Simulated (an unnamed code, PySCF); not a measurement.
Molecule: ethyl(trifluoro)silane, C₂H₅F₃Si (charge 0, singlet). 
Coordinates optimised at B3LYP-D3(BJ)/def2-TZVP (unnamed code):
SMILES: CC[Si](F)(F)F
```xyz
11

C      2.3366    -0.0259    -0.5254
C      1.2537    -0.7004     0.3328
Si    -0.4286     0.0036     0.0974
F     -0.4760     1.5467     0.4621
F     -1.5081    -0.7239     1.0022
F     -0.9149    -0.1267    -1.4069
H      3.3111    -0.4815    -0.3463
H      2.4193     1.0374    -0.2965
H      2.1158    -0.1202    -1.5895
H      1.5025    -0.6226     1.3953
H      1.2014    -1.7709     0.1128
```


Property: enthalpy of formation at 298 K (from the atomisation energy, B3LYP-D3(BJ)/def2-TZVP harmonic zero-point and thermal terms from PySCF, and the atoms' enthalpies of formation in the G2/97 table, which holds older values for B and Si; no spin-orbit terms, and no core term in the frozen-core levels), in kJ/mol. Cores are frozen in the correlated levels unless marked. UHF or UKS for open shells. No spin-orbit coupling. Non-relativistic. The coupled-cluster limit lacks core correlation, which all-electron functionals hold. CBS(X,Y): correlation extrapolated as X^-3; Hartree-Fock from the larger set.

```json
[
 {"level": "HF/cc-pV(Q+d)Z", "program": "unnamed code", "enthalpy of formation at 298 K (kJ/mol)": "-181.3", "minus last row": "1115.7"},
 {"level": "SVWN5/def2-TZVPD", "program": "unnamed code", "enthalpy of formation at 298 K (kJ/mol)": "-1892.1", "minus last row": "-595.1"},
 {"level": "BLYP-D4/def2-TZVPD", "program": "unnamed code + dftd4", "enthalpy of formation at 298 K (kJ/mol)": "-1235.8", "minus last row": "61.2"},
 {"level": "r2SCAN-D3(BJ)/def2-TZVPD", "program": "unnamed code + dftd3", "enthalpy of formation at 298 K (kJ/mol)": "-1277.6", "minus last row": "19.4"},
 {"level": "PBE0/STO-3G", "program": "unnamed code", "enthalpy of formation at 298 K (kJ/mol)": "-1513.8", "minus last row": "-216.8"},
 {"level": "PBE0/def2-TZVPD", "program": "unnamed code", "enthalpy of formation at 298 K (kJ/mol)": "-1228.4", "minus last row": "68.6"},
 {"level": "CAM-B3LYP/def2-TZVPD", "program": "unnamed code", "enthalpy of formation at 298 K (kJ/mol)": "-1269.3", "minus last row": "27.7"},
 {"level": "wB97M-V/def2-TZVPD", "program": "unnamed code", "enthalpy of formation at 298 K (kJ/mol)": "-1272.2", "minus last row": "24.8"},
 {"level": "B2GP-PLYP-D4/def2-TZVPD", "program": "unnamed code + dftd4", "enthalpy of formation at 298 K (kJ/mol)": "-1226.2", "minus last row": "70.8"},
 {"level": "RI-MP2/cc-pV(T+d)Z", "program": "unnamed code", "enthalpy of formation at 298 K (kJ/mol)": "-1286.0", "minus last row": "11.0"},
 {"level": "RI-MP2/cc-pV(Q+d)Z", "program": "unnamed code", "enthalpy of formation at 298 K (kJ/mol)": "-1367.4", "minus last row": "-70.4"},
 {"level": "SCS-MP2/6-31G", "program": "unnamed code", "enthalpy of formation at 298 K (kJ/mol)": "-426.7", "minus last row": "870.3"},
 {"level": "SCS-MP2/aug-cc-pV(D+d)Z", "program": "unnamed code", "enthalpy of formation at 298 K (kJ/mol)": "-1031.8", "minus last row": "265.2"},
 {"level": "SCS-MP2/cc-pV(D+d)Z", "program": "unnamed code", "enthalpy of formation at 298 K (kJ/mol)": "-920.4", "minus last row": "376.6"},
 {"level": "SCS-MP2/aug-cc-pV(T+d)Z", "program": "unnamed code", "enthalpy of formation at 298 K (kJ/mol)": "-1266.4", "minus last row": "30.6"},
 {"level": "CCSD/cc-pV(Q+d)Z", "program": "unnamed code", "enthalpy of formation at 298 K (kJ/mol)": "-1187.7", "minus last row": "109.3"},
 {"level": "CCSD(T)/6-31G*", "program": "unnamed code", "enthalpy of formation at 298 K (kJ/mol)": "-925.1", "minus last row": "371.9"},
 {"level": "CCSD(T)/aug-cc-pV(D+d)Z", "program": "unnamed code", "enthalpy of formation at 298 K (kJ/mol)": "-969.2", "minus last row": "327.8"},
 {"level": "CCSD(T)/cc-pV(T+d)Z", "program": "unnamed code", "enthalpy of formation at 298 K (kJ/mol)": "-1168.5", "minus last row": "128.5"},
 {"level": "CCSD(T)/cc-pV(Q+d)Z", "program": "unnamed code", "enthalpy of formation at 298 K (kJ/mol)": "-1251.0", "minus last row": "46.0"},
 {"level": "CCSD(T)/CBS(cc-pV(T+d)Z,cc-pV(Q+d)Z)", "program": "unnamed code", "enthalpy of formation at 298 K (kJ/mol)": "-1297.0", "minus last row": "0.0"}
]
```
